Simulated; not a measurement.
# CH₂O₃: energies up the ladder

One table from this session's results is given with a row withheld; the runs are named, their logs left out.

Method: the levels named in each step.

## The system as given

Bond lengths: O1–C2 1.196 Å, C2–O3 1.329 Å, C2–O4 1.328 Å, O3–H5 0.968 Å, O4–H6 0.968 Å. Angles: O1–C2–O3 125.2°, O1–C2–O4 124.7°, O3–C2–O4 110.1°, C2–O3–H5 110.3°, C2–O4–H6 110.3°.

Coordinates:

```xyz
6

O    -0.0131    1.2765    0.1645
C    -0.0007    0.0900    0.0117
O     1.0926   -0.6622   -0.0575
O    -1.0851   -0.6671   -0.1139
H     1.8845   -0.1129    0.0337
H    -1.8832   -0.1215   -0.0639
```

The first run:

Input file input.yaml:

```yaml
crystal:
  periodic: [false, false, false]
  atoms:
    - { symbol: O, position_ang: [-0.00906069, 1.27464738, 0.16432747] }
    - { symbol: C, position_ang: [-0.00158499, 0.08450509, 0.01087247] }
    - { symbol: O, position_ang: [1.08531005, -0.68020962, -0.06002393] }
    - { symbol: O, position_ang: [-1.07883424, -0.68655216, -0.1162513] }
    - { symbol: H, position_ang: [1.83914054, -0.08943411, 0.03559796] }
    - { symbol: H, position_ang: [-1.84006068, -0.10021658, -0.05999265] }
basis:
  gaussian: { orbitals: def2-TZVPP }
hamiltonian:
  xc: pbe0
  dispersion: d4
phonons: {}
```

Started as:

```
dft run input.yaml --threads 4 --pin off --max-ram 10240MiB --backend cpu --events-out ev --progress --plain --runs-dir out
```

Steps of the session up to this table: Frequencies, PBE0-D4/def2-TZVPP; Single point, PBE-D4/def2-TZVPP; Single point, r2SCAN-D4/def2-TZVPP; Single point, B3LYP-D4/def2-TZVPP; Single point, wB97M-V/def2-TZVPP; Single point, B2PLYP/def2-TZVPP; Single point, LDA/def2-TZVPP; Single point, PBE0-D4/def2-SVP; Single point, PBE-D4/def2-SVP; Single point, CCSD(T)/def2-TZVPP; Single point, CCSD(T)/def2-QZVPP; The cation of multiplicity 2 at the same geometry, PBE0-D4/def2-TZVPP; The cation of multiplicity 2 at the same geometry, PBE-D4/def2-TZVPP; The cation of multiplicity 2 at the same geometry, r2SCAN-D4/def2-TZVPP; The cation of multiplicity 2 at the same geometry, B3LYP-D4/def2-TZVPP; The cation of multiplicity 2 at the same geometry, wB97M-V/def2-TZVPP; The cation of multiplicity 2 at the same geometry, B2PLYP/def2-TZVPP; The cation of multiplicity 2 at the same geometry, CCSD(T)/def2-TZVPP; The cation of multiplicity 2 at the same geometry, CCSD(T)/def2-QZVPP.

One of the session's tables, all rows but one given; the rest of the session is left out.

It belongs to the step «Vertical ionisation energy». 

```
               level  vertical ionisation energy (eV)
   PBE-D4/def2-TZVPP                           11.249
r2SCAN-D4/def2-TZVPP                           11.277
 B3LYP-D4/def2-TZVPP                                ?
  wB97M-V/def2-TZVPP                           11.564
   B2PLYP/def2-TZVPP                           11.587
  CCSD(T)/def2-TZVPP                           11.583
  CCSD(T)/def2-QZVPP                           11.713
         CCSD(T)/CBS                           11.810
```

**Question.** Estimate the row for B3LYP-D4/def2-TZVPP.

The run gave: vertical ionisation energy (eV): 11.541. In the column «vertical ionisation energy (eV)» it lies between r2SCAN-D4/def2-TZVPP (11.277) and wB97M-V/def2-TZVPP (11.564).

Time and hardware: 20 of the runs behind this (inputs of 6 atoms) took 0.3 s to 13 min of wall time each (median 2.5 s), on 4 threads of Arm Neoverse V1 or Intel Xeon Platinum 8488C (Sapphire Rapids). Among them: PBE-D4/def2-SVP single point, 0.3 s; LDA/def2-TZVPP single point, 0.49 s; B3LYP-D4/def2-TZVPP single point, 0.82 s; wB97M-V/def2-TZVPP single point, 1.7 s; PBE0-D4/def2-TZVPP relaxation, 7.8 s; CCSD(T)/def2-QZVPP single point, 43 s. This isn't a like-for-like benchmark. The hosts were shared, so the times are rough. The program was a development build.
